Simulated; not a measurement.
Geometry (Å), basis def2-TZVP:
```xyz
8

C      0.62361    -0.47660     0.01279
C     -0.66558     0.43390     0.01156
O     -1.80257    -0.18644     0.01703
H     -0.49930     1.14660     0.91376
H     -0.50345     1.13807    -0.89722
H      1.53549     0.12786     0.00287
H      0.62397    -1.10772     0.90124
H      0.61431    -1.12221    -0.86528
```

Output of a run of the program:

```
WARN dft: RAYON_NUM_THREADS=4 ignored (pool sized by the plan → 4); use --threads N
Functional definition: B3LYP
integrals: 0.03 GiB planned
731 factors; their error is unknown
mean field: 0.37 GiB planned
mean field evaluation 1: about -4200.9225 eV, gradient 3.6e1 eV
mean field evaluation 2: about -4194.4564 eV, gradient 6.6e1 eV
mean field evaluation 4: about -4203.8549 eV, gradient 3.0e0 eV
mean field evaluation 8: about -4203.8649 eV, gradient 4.2e-1 eV
mean field evaluation 16: about -4203.8652 eV, gradient 3.8e-5 eV
mean field -4203.86518204 eV, -154.4891959579 hartree, gradient 3.8e-5 eV, S^2 0.000000; 0 other end points of the search recorded, 0 dependent functions left out
the calculation of the forces begins
reference -4203.86540024 eV, -154.4892039766 hartree; 13, 13 occupied and 110, 110 virtual orbitals, 731 factors
relax step   1: F+E_penalty+E_count = -4204.03379344 eV  Δ(F+E_penalty+E_count) = +0.000e0 eV  max|allowed force component| = 7.958e-1 eV/Å  Δτ_max = 0.0000 Å  (27 SCF iters, accepted)
these checks for a lower state are left out or cut short: starts, cluster_reference, orbital_swaps, neighbouring_geometries, increment
integrals: 0.03 GiB planned
731 factors; their error is unknown
mean field: 0.37 GiB planned
mean field -4203.88586399 eV, -154.4899560053 hartree, gradient 1.1e-5 eV, S^2 0.000000; 0 other end points of the search recorded, 0 dependent functions left out
the calculation of the forces begins
reference -4203.88608129 eV, -154.4899639912 hartree; 13, 13 occupied and 110, 110 virtual orbitals, 731 factors
relax step   2: F+E_penalty+E_count = -4204.05471228 eV  Δ(F+E_penalty+E_count) = -2.092e-2 eV  max|allowed force component| = 5.611e-1 eV/Å  Δτ_max = 0.0236 Å  (32 SCF iters, accepted)
these checks for a lower state are left out or cut short: starts, cluster_reference, orbital_swaps, neighbouring_geometries, increment
integrals: 0.03 GiB planned
731 factors; their error is unknown
mean field: 0.37 GiB planned
mean field -4203.89203676 eV, -154.4901828506 hartree, gradient 1.1e-5 eV, S^2 0.000000; 0 other end points of the search recorded, 0 dependent functions left out
the calculation of the forces begins
reference -4203.89225319 eV, -154.4901908042 hartree; 13, 13 occupied and 110, 110 virtual orbitals, 731 factors
relax step   3: F+E_penalty+E_count = -4204.06093381 eV  Δ(F+E_penalty+E_count) = -6.222e-3 eV  max|allowed force component| = 1.941e-1 eV/Å  Δτ_max = 0.0134 Å  (31 SCF iters, accepted)
these checks for a lower state are left out or cut short: starts, cluster_reference, orbital_swaps, neighbouring_geometries, increment
integrals: 0.03 GiB planned
731 factors; their error is unknown
mean field: 0.37 GiB planned
mean field evaluation 32: about -4203.9004 eV, gradient 1.6e-3 eV
mean field -4203.89270099 eV, -154.4902072606 hartree, gradient 1.1e-5 eV, S^2 0.000000; 0 other end points of the search recorded, 0 dependent functions left out
the calculation of the forces begins
reference -4203.89291685 eV, -154.4902151934 hartree; 13, 13 occupied and 110, 110 virtual orbitals, 731 factors
relax step   4: F+E_penalty+E_count = -4204.06168247 eV  Δ(F+E_penalty+E_count) = -7.487e-4 eV  max|allowed force component| = 2.157e-2 eV/Å  Δτ_max = 0.0059 Å  (31 SCF iters, accepted)
these checks for a lower state are left out or cut short: starts, cluster_reference, orbital_swaps, neighbouring_geometries, increment
integrals: 0.03 GiB planned
731 factors; their error is unknown
mean field: 0.37 GiB planned
mean field -4203.89278212 eV, -154.4902102419 hartree, gradient 1.1e-5 eV, S^2 0.000000; 0 other end points of the search recorded, 0 dependent functions left out
the calculation of the forces begins
reference -4203.89299809 eV, -154.4902181788 hartree; 13, 13 occupied and 110, 110 virtual orbitals, 731 factors
relax step   5: F+E_penalty+E_count = -4204.06172660 eV  Δ(F+E_penalty+E_count) = -4.413e-5 eV  max|allowed force component| = 4.571e-3 eV/Å  Δτ_max = 0.0017 Å  (33 SCF iters, accepted)
these checks for a lower state are left out or cut short: starts, cluster_reference, orbital_swaps, neighbouring_geometries, increment
integrals: 0.03 GiB planned
731 factors; their error is unknown
mean field: 0.37 GiB planned
mean field -4203.89278209 eV, -154.4902102409 hartree, gradient 1.1e-5 eV, S^2 0.000000; 0 other end points of the search recorded, 0 dependent functions left out
the calculation of the forces begins
reference -4203.89299806 eV, -154.4902181776 hartree; 13, 13 occupied and 110, 110 virtual orbitals, 731 factors
relax step   6: F+E_penalty+E_count = -4204.06172963 eV  Δ(F+E_penalty+E_count) = -3.033e-6 eV  max|allowed force component| = 2.082e-3 eV/Å  Δτ_max = 0.0005 Å  (34 SCF iters, accepted)
these checks for a lower state are left out or cut short: starts, cluster_reference, orbital_swaps, neighbouring_geometries, increment
integrals: 0.03 GiB planned
731 factors; their error is unknown
mean field: 0.37 GiB planned
mean field -4203.89277899 eV, -154.4902101270 hartree, gradient 1.1e-5 eV, S^2 0.000000; 0 other end points of the search recorded, 0 dependent functions left out
the calculation of the forces begins
reference -4203.89299496 eV, -154.4902180637 hartree; 13, 13 occupied and 110, 110 virtual orbitals, 731 factors
relax step   7: F+E_penalty+E_count = -4204.06172975 eV  Δ(F+E_penalty+E_count) = -1.180e-7 eV  max|allowed force component| = 1.737e-3 eV/Å  Δτ_max = 0.0003 Å  (34 SCF iters, accepted)
integrals: 0.03 GiB planned
731 factors; their error is unknown
mean field: 0.37 GiB planned
mean field evaluation 64: about -4203.8928 eV, gradient 1.1e-5 eV
mean field -4203.89277899 eV, -154.4902101270 hartree, gradient 1.1e-5 eV, S^2 0.000000; 1 other end points of the search recorded, 0 dependent functions left out
the calculation of the forces begins
reference -4203.89299496 eV, -154.4902180637 hartree; 13, 13 occupied and 110, 110 virtual orbitals, 731 factors
Total energy: -4204.06194572 eV, -154.4964268897 hartree
Atom 0 at     0.615538    -0.461975     0.012655 Å, force    -0.000960    -0.001737     0.000052 eV/Å
Atom 1 at    -0.655087     0.444509     0.011647 Å, force     0.000198    -0.000633    -0.000096 eV/Å
Atom 2 at    -1.795738    -0.223421     0.019930 Å, force    -0.001017    -0.000001     0.000012 eV/Å
Atom 3 at    -0.492274     1.150851     0.895363 Å, force     0.000042     0.000188     0.000219 eV/Å
Atom 4 at    -0.498720     1.139821    -0.881926 Å, force     0.000006     0.000228    -0.000204 eV/Å
Atom 5 at     1.551521     0.121994     0.005668 Å, force     0.001584     0.000560    -0.000017 eV/Å
Atom 6 at     0.603812    -1.103681     0.901365 Å, force     0.000097     0.000663    -0.000544 eV/Å
Atom 7 at     0.597433    -1.114625    -0.867944 Å, force     0.000049     0.000731     0.000577 eV/Å
Dipole moment:     0.708698     0.005972    -0.002609 e Å
```

**Question.** Write an input that produces this run.

**Answer.** Several could match; the one computed here: 
Input:
```yaml
crystal:
  periodic: [false, false, false]
  atoms:
    - {symbol: C, position_ang: [0.62361094, -0.47659788, 0.01279153]}
    - {symbol: C, position_ang: [-0.66557931, 0.43390444, 0.01155744]}
    - {symbol: O, position_ang: [-1.80257195, -0.18644383, 0.01702717]}
    - {symbol: H, position_ang: [-0.49929764, 1.14660399, 0.91375961]}
    - {symbol: H, position_ang: [-0.50344767, 1.13806655, -0.89721585]}
    - {symbol: H, position_ang: [1.53549062, 0.12786489, 0.00287030]}
    - {symbol: H, position_ang: [0.62397092, -1.10771566, 0.90124364]}
    - {symbol: H, position_ang: [0.61430959, -1.12220905, -0.86527614]}
basis:
  gaussian:
    orbitals: def2-TZVP
hamiltonian:
  xc: b3lyp
  dispersion: d3bj
total_charge: -1
relax: {f_tol: 0.002, max_steps: 150}
```
